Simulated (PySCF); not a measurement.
Match the calculated data to a structure.

All candidates are C6H12.

| technique | computed result |
| --- | --- |
| 1H NMR | chemical shifts (computed TMS as zero) by class: 5.82 (2 H), 2.08 (4 H), 0.96 (6 H) ppm [GIAO PBE0/pcSseg-2] |
| Dipole | 0.01 D [PBE0/pcSseg-2] |
| Rotational structure | rotational constants A, B, C: 9.427, 1.372, 1.296 GHz [PBE0-D3(BJ)/def2-TZVP] |
| 13C NMR | chemical shifts (computed TMS as zero) by class: 144.8 (2 C), 32.5 (2 C), 17.6 (2 C) ppm [GIAO PBE0/pcSseg-2] |

Electronic properties: PySCF, gas phase, density fitting. Levels stand in brackets. Isolated species at its PBE0-D3(BJ)/def2-TZVP geometry (one conformer only). NMR values are class means; diastereotopic atoms form classes of their own.

Question: Which candidate is it?
A. `C=CCC(C)C` (4-methyl-1-pentene)
B. `CC/C=C\CC` (cis-3-hexene)
C. `CC/C=C/CC` (trans-3-hexene)

Answer: C. It is `CC/C=C/CC`. Numbering: `[CH3:1][CH2:2]/[CH:3]=[CH:4]/[CH2:5][CH3:6]`. Its formula, C6H12, gives 1 degree of unsaturation: 0 rings and 1 π bond in the structure found. 6 carbons fall into 3 classes; from least to most shielded: alkene CH carbon [C3/C4] (144.8 ppm, 2 C), allylic carbon [C2/C5] (32.5 ppm, 2 C), methyl carbon [C1/C6] (17.6 ppm, 2 C). Hydrogen classes from least to most shielded: 2 H on 2 alkene CH carbons, C3/C4 (5.82 ppm), 4 H on 2 allylic carbons, C2/C5 (2.08 ppm), 6 H on 2 methyl carbons, C1/C6 (0.96 ppm). The optimised geometry has point group C2 and is an asymmetric top.

The others, at the same levels:
- `CC/C=C\CC` fails: its computed 13C shifts are 143.2 (2 C), 25.3 (2 C), 17.0 (2 C) ppm, rotational constant A is 8.678 GHz (against 9.427 GHz) and smallest rotational constant is 1.458 GHz (against 1.296 GHz).
- `C=CCC(C)C` fails: it has 5 carbon classes against 3; its computed 13C shifts are 153.7 (1 C), 125.5 (1 C), 50.4 (1 C), 32.6 (1 C), 24.9 (2 C) ppm, 1H shifts are 6.17 (1 H), 5.37 (1 H), 5.35 (1 H), 2.02 (2 H), 1.58 (1 H), 0.89 (6 H) ppm and rotational constant A is 6.872 GHz (against 9.427 GHz).

Each candidate is one conformer, not necessarily the lowest. Dipoles, sizes and rotational constants follow the conformer. The torsions of the flexible species, by atom-mapped SMILES:
- `[CH3:1][CH2:2]/[CH:3]=[CH:4]/[CH2:5][CH3:6]`: C1–C2–C3–C4 -119°, C3–C4–C5–C6 -119°
- `[CH3:1][CH2:2]/[CH:3]=[CH:4]\[CH2:5][CH3:6]`: C1–C2–C3–C4 117°, C3–C4–C5–C6 117°
- `[CH2:1]=[CH:2][CH2:3][CH:4]([CH3:5])[CH3:6]`: C1–C2–C3–C4 -120°, C2–C3–C4–C5 63°

Wall-clock times with 18 atoms in the input: PBE0/pcSseg-2 NMR shielding (3 runs), 28 s to 3.5 min each; PBE0-D3(BJ)/def2-TZVP geometry optimisation (3 runs), 98 s to 8 min each. They ran on 2 threads of various AMD EPYC and Intel Xeon processors. Each time covers all that its run computed. The hosts were shared with other jobs.
